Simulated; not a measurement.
Nudged elastic band run: C2H6N

Input file:

```yaml
crystal:
  periodic: [false, false, false]
  atoms:
    - { symbol: C, position_ang: [-0.555723, 0.653859, -0.585106] }
    - { symbol: C, position_ang: [0.398438, -0.326711, 0.072384] }
    - { symbol: "N", position_ang: [0.040975, -0.604649, 1.430457] }
    - { symbol: H, position_ang: [-1.579318, 0.254616, -0.576156] }
    - { symbol: H, position_ang: [-0.270495, 0.856756, -1.626824] }
    - { symbol: H, position_ang: [-0.564801, 1.60515, -0.035319] }
    - { symbol: H, position_ang: [1.440138, 0.058958, 0.026027] }
    - { symbol: H, position_ang: [0.440438, -1.273086, -0.509594] }
    - { symbol: H, position_ang: [0.738948, -1.271194, 1.787031] }
magnetization:
  spin_polarized: true
  initial_magnetization: 1
basis:
  gaussian: { orbitals: def2-SVP }
hamiltonian:
  xc: r2scanh
neb:
  order_check: false
  images: 7
  f_tol: 0.05
  max_iterations: 60
  final_atoms:
    - { symbol: C, position_ang: [-0.51142459, 0.57839943, -0.46227565] }
    - { symbol: C, position_ang: [0.49644522, -0.49594735, -0.06356824] }
    - { symbol: "N", position_ang: [0.30283931, -1.06034687, 1.23916166] }
    - { symbol: H, position_ang: [-1.53540299, 0.17892908, -0.43634657] }
    - { symbol: H, position_ang: [-0.31830163, 0.94539448, -1.48014348] }
    - { symbol: H, position_ang: [-0.46554369, 1.43891115, 0.22266702] }
    - { symbol: H, position_ang: [1.51728759, -0.0561957, -0.09109036] }
    - { symbol: H, position_ang: [0.50847082, -1.3075586, -0.81041499] }
    - { symbol: H, position_ang: [0.09422996, -0.26788661, 1.86491061] }
  initial_path:
    images:
      - { positions_ang: [[-0.555723, 0.653859, -0.585106], [0.398438, -0.326711, 0.072384], [0.040975, -0.604649, 1.430457], [-1.579318, 0.254616, -0.576156], [-0.270495, 0.856756, -1.626824], [-0.564801, 1.60515, -0.035319], [1.440138, 0.058958, 0.026027], [0.440438, -1.273086, -0.509594], [0.738948, -1.271194, 1.787031]] }
      - { positions_ang: [[-0.54389509, 0.63569246, -0.56870945], [0.39354494, -0.36046192, 0.0475202], [0.0202849, -0.67645603, 1.39571583], [-1.56307293, 0.26028866, -0.57748292], [-0.26673888, 0.88009512, -1.60670792], [-0.55808457, 1.58353425, 0.00721195], [1.43867478, 0.02686711, 0.01438642], [0.43135675, -1.27451108, -0.56669584], [0.7365301, -1.12134957, 1.83766174]] }
      - { positions_ang: [[-0.53206717, 0.61752593, -0.55231291], [0.38865187, -0.39421283, 0.0226564], [-0.0004052, -0.74826306, 1.36097466], [-1.54682787, 0.26596131, -0.57880984], [-0.26298276, 0.90343423, -1.58659184], [-0.55136814, 1.56191851, 0.0497429], [1.43721157, -0.00522378, 0.00274583], [0.42227549, -1.27593616, -0.62379768], [0.73411219, -0.97150515, 1.88829247]] }
      - { positions_ang: [[-0.52023926, 0.59935939, -0.53591636], [0.38375881, -0.42796375, -0.00220741], [-0.0210953, -0.82007009, 1.32623349], [-1.5305828, 0.27163397, -0.58013676], [-0.25922663, 0.92677335, -1.56647575], [-0.5446517, 1.54030276, 0.09227385], [1.43574835, -0.03731467, -0.00889475], [0.41319424, -1.27736124, -0.68089952], [0.73169429, -0.82166072, 1.93892321]] }
      - { positions_ang: [[-0.50841134, 0.58119285, -0.51951981], [0.37886574, -0.46171467, -0.02707121], [-0.04178539, -0.89187712, 1.29149233], [-1.51433773, 0.27730663, -0.58146368], [-0.25547051, 0.95011246, -1.54635967], [-0.53793527, 1.51868702, 0.13480479], [1.43428514, -0.06940556, -0.02053534], [0.40411299, -1.27878632, -0.73800136], [0.72927638, -0.6718163, 1.98955394]] }
      - { positions_ang: [[-0.50916466, 0.58049449, -0.50520877], [0.40826061, -0.47027284, -0.03619547], [0.04437078, -0.93399455, 1.27840966], [-1.51960405, 0.25271224, -0.5451844], [-0.27117829, 0.94893297, -1.52980563], [-0.51983738, 1.49874305, 0.15677035], [1.45503575, -0.0661031, -0.03817409], [0.43020245, -1.28597939, -0.75610476], [0.57051478, -0.57083388, 1.95839311]] }
      - { positions_ang: [[-0.50991797, 0.57979614, -0.49089773], [0.43765548, -0.47883101, -0.04531972], [0.13052696, -0.97611199, 1.26532699], [-1.52487036, 0.22811785, -0.50890512], [-0.28688607, 0.94775347, -1.51325158], [-0.50173948, 1.47879908, 0.17873591], [1.47578636, -0.06280063, -0.05581285], [0.45629191, -1.29317246, -0.77420817], [0.41175317, -0.46985146, 1.92723228]] }
      - { positions_ang: [[-0.51067128, 0.57909778, -0.47658669], [0.46705035, -0.48738918, -0.05444398], [0.21668313, -1.01822943, 1.25224433], [-1.53013668, 0.20352346, -0.47262584], [-0.30259385, 0.94657397, -1.49669753], [-0.48364158, 1.45885512, 0.20070146], [1.49653698, -0.05949816, -0.0734516], [0.48238136, -1.30036553, -0.79231158], [0.25299156, -0.36886904, 1.89607144]] }
      - { positions_ang: [[-0.51142459, 0.57839943, -0.46227565], [0.49644522, -0.49594735, -0.06356824], [0.30283931, -1.06034687, 1.23916166], [-1.53540299, 0.17892908, -0.43634657], [-0.31830163, 0.94539448, -1.48014348], [-0.46554369, 1.43891115, 0.22266702], [1.51728759, -0.0561957, -0.09109036], [0.50847082, -1.3075586, -0.81041499], [0.09422996, -0.26788661, 1.86491061]] }
```

Command:

```bash
$ dft run input.yaml --threads 2 --pin off --max-ram 3072MiB --backend cpu --events-out ev --progress --plain --runs-dir out
```

Output, in part (warnings, iteration lines, the closing report on the highest movable image, with atoms numbered from 0):

```
NEB end point (image 0): max|allowed force component| = 1.505e-2 eV/Å (the criterion of neb.relax_end_points is 1.000e-2)
NEB end point (image 8): max|allowed force component| = 1.008e-2 eV/Å (the criterion of neb.relax_end_points is 1.000e-2)
NEB iter   1: max|band force component| = 7.746e0 eV/Å  barrier→ = 0.8225 eV  barrier← = 0.7817 eV  Δτ_max = 0.0723 Å  (280 SCF iters)
NEB iter   2: max|band force component| = 1.449e0 eV/Å  barrier→ = 0.1261 eV  barrier← = 0.0853 eV  Δτ_max = 0.0284 Å  (236 SCF iters)
NEB iter   3: max|band force component| = 4.642e-1 eV/Å  barrier→ = 0.0948 eV  barrier← = 0.0539 eV  CI = image 4  Δτ_max = 0.0332 Å  (244 SCF iters)
NEB iter   4: max|band force component| = 7.601e-2 eV/Å  barrier→ = 0.0935 eV  barrier← = 0.0526 eV  CI = image 4  Δτ_max = 0.0072 Å  (241 SCF iters)
NEB iter   5: max|band force component| = 3.115e-2 eV/Å  barrier→ = 0.0934 eV  barrier← = 0.0525 eV  CI = image 4  Δτ_max = 0.0000 Å  (419 SCF iters)
Total energy: -3654.87080365 eV, -134.3140246737 hartree
Atom 0 at    -0.527429     0.629909    -0.524301 Å, force    -0.005056    -0.002474    -0.001865 eV/Å
Atom 1 at     0.429480    -0.451784    -0.015920 Å, force    -0.008767    -0.008818     0.025206 eV/Å
Atom 2 at    -0.019225    -0.934894     1.263233 Å, force     0.005650     0.009449    -0.022370 eV/Å
Atom 3 at    -1.556711     0.247544    -0.544837 Å, force     0.002407     0.002599     0.000006 eV/Å
Atom 4 at    -0.245972     0.946791    -1.538070 Å, force    -0.000060     0.000150    -0.000132 eV/Å
Atom 5 at    -0.506620     1.513161     0.129685 Å, force     0.000007    -0.000361    -0.000345 eV/Å
Atom 6 at     1.465698    -0.064918    -0.031634 Å, force     0.002467    -0.000105    -0.002018 eV/Å
Atom 7 at     0.387551    -1.297182    -0.727485 Å, force     0.001469     0.000751    -0.002888 eV/Å
Atom 8 at     0.661828    -0.634930     1.972229 Å, force     0.001882    -0.001192     0.004405 eV/Å
Dipole moment:     0.272200     0.210861    -0.112437 e Å
```

It converged. A vibrational analysis at the climbing image gives one clearly imaginary mode, 279i cm⁻¹: a first-order saddle point.

Final band (atoms are numbered from 1 in the order of the input):

```json
{"image": "0", "path coordinate (Å)": "0.00", "energy (eV)": "0.000", "dihedral C1–C2–N3–H9 (°)": "-180"}
{"image": "1", "path coordinate (Å)": "0.23", "energy (eV)": "0.016", "dihedral C1–C2–N3–H9 (°)": "-163"}
{"image": "2", "path coordinate (Å)": "0.45", "energy (eV)": "0.051", "dihedral C1–C2–N3–H9 (°)": "-146"}
{"image": "3", "path coordinate (Å)": "0.68", "energy (eV)": "0.082", "dihedral C1–C2–N3–H9 (°)": "-129"}
{"image": "4", "path coordinate (Å)": "0.90", "energy (eV)": "0.093", "dihedral C1–C2–N3–H9 (°)": "-112"}
{"image": "5", "path coordinate (Å)": "1.12", "energy (eV)": "0.086", "dihedral C1–C2–N3–H9 (°)": "-95"}
{"image": "6", "path coordinate (Å)": "1.33", "energy (eV)": "0.067", "dihedral C1–C2–N3–H9 (°)": "-79"}
{"image": "7", "path coordinate (Å)": "1.54", "energy (eV)": "0.049", "dihedral C1–C2–N3–H9 (°)": "-60"}
{"image": "8", "path coordinate (Å)": "1.76", "energy (eV)": "0.041", "dihedral C1–C2–N3–H9 (°)": "-43"}
```

Time of the run: 70 s on 2 threads of Intel(R) Xeon(R) Platinum 8488C (Sapphire Rapids), on a shared host, peak memory 0.22 GiB.
